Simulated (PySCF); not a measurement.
This PySCF input asks for the NMR shieldings of `O=[PH]1CCCC1`, C₄H₉OP; the geometry comes from GFN2-xTB.

```python
import basis_set_exchange as bse
import numpy as np
from pyscf import gto, dft
from pyscf.prop import nmr

atoms = """
O     1.085238    2.501959   -0.144102
P     0.691915    1.239892    0.485435
C     1.322958   -0.308801   -0.273691
C     0.148503   -1.275772   -0.182573
C    -1.106948   -0.463851   -0.500549
C    -1.088443    0.770980    0.401938
H     1.033614    1.156236    1.836883
H     2.223753   -0.679217    0.214895
H     1.566935   -0.071353   -1.312990
H     0.074317   -1.673740    0.831533
H     0.264524   -2.114037   -0.870745
H    -1.071906   -0.151966   -1.546729
H    -2.012142   -1.053943   -0.351022
H    -1.668225    1.599060   -0.006078
H    -1.468510    0.532541    1.395882
"""
names = dict.fromkeys(["O", "P", "C", "H"], "pcSseg-1")
basis = {el: gto.basis.parse(bse.get_basis(n, elements=[el], fmt="nwchem")) for el, n in names.items()}
mol = gto.M(atom=atoms, basis=basis, charge=0, verbose=0)
mf = dft.RKS(mol, xc="PBE0")
mf.grids.level = 2
mf.grids.alignment = dft.numint.BLKSIZE   # the property module wants whole blocks of grid points
mf.conv_tol = 1e-9
mf.kernel()

calc = nmr.RKS(mf)   # GIAO
C = mf.mo_coeff
Co = C[:, mf.mo_occ > 0]
resp = mf.gen_response(singlet=True, hermi=2)
def vind(x):   # induced exchange potential for any number of trial vectors
    d = np.einsum("pi,xij,qj->xpq", C, 2 * x.reshape(-1, C.shape[1], Co.shape[1]), Co, optimize=True)
    return np.einsum("xpq,pi,qj->xij", resp(d - d.transpose(0, 2, 1)), C, Co, optimize=True).ravel()
mo1, _ = nmr.rhf.solve_mo1(calc, with_cphf=vind)
sigma = calc.kernel(mo1)
for i, s in enumerate(sigma):   # ppm
    print("%2d %-2s %9.2f" % (i, mol.atom_pure_symbol(i), np.trace(s) / 3))
```

Task: Give the expected output.

Result: 
```
 0 O     234.87
 1 P     304.95
 2 C     154.35
 3 C     159.59
 4 C     158.30
 5 C     156.56
 6 H      23.99
 7 H      29.68
 8 H      30.22
 9 H      30.75
10 H      29.71
11 H      29.99
12 H      29.74
13 H      29.95
14 H      30.40
```

These numbers come from an equivalent density-fitted implementation of the same equations, which agrees with the script to about 0.01 ppm for H and up to a few tenths of a ppm for heavy atoms, so last digits may differ.

Task: Turn these shieldings into chemical shifts. Referencing at the same level of theory: $^{17}$O (σ = 336.08 ppm) vs H2O; $^{31}$P (σ = 318.38 ppm) vs H3PO4; $^{13}$C (σ = 186.93 ppm) and $^{1}$H (σ = 31.72 ppm) against TMS.

Result: Averaging equivalent atoms: O 0: 101.2; P 1: 13.4; C 2/5: 31.5; C 3/4: 28.0; H 6: 7.72; H 10/11: 1.87; H 7/14: 1.67; H 8/13: 1.63; H 9/12: 1.47 ppm. Experimental scales use liquid or dissolved standards, which lie at an offset from isolated H2O (liquid H2O: subtract about 36 ppm) and H3PO4.

Size and cost of the density-fitted run: 154 basis functions, of the order of 50 core-seconds.
